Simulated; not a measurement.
in.yaml

```yaml
crystal:
  periodic: [false, false, false]
  atoms:
    - {symbol: Br, position_ang: [0.000000, 0.000000, 0.000000]}
    - {symbol: Be, position_ang: [0.000000, 0.000000, 7.536000]}
basis:
  gaussian: {orbitals: pcseg-2}
total_charge: -1
magnetization: {spin_polarized: false, initial_magnetization: 1}
hamiltonian: {pseudopotentials: {relativity: none}}
correlation: {method: bccd, electrons: valence}
accuracy: high
```

```sh
$ dft run in.yaml --threads 1 --pin off --events-out ev --progress --plain --max-ram 2393MiB
```

Question: One thing in this input was set wrong on purpose, beside settings that are merely unusual. What is the gravest fault, and what does the program do?

Answer: Multiplicity of wrong parity. How the run ends: refused.
```
Error: a molecule whose nuclei and cores have a total charge of 39 cannot have a net charge of -1 together with 1 unpaired electrons
```

Timing: the BCCD/pcseg-2 run behind this (2 atoms in its input) lasted 0.03 s of wall time on one thread of Intel Xeon at 2.5 GHz. The host was shared, so the time is rough. The program was a development build.
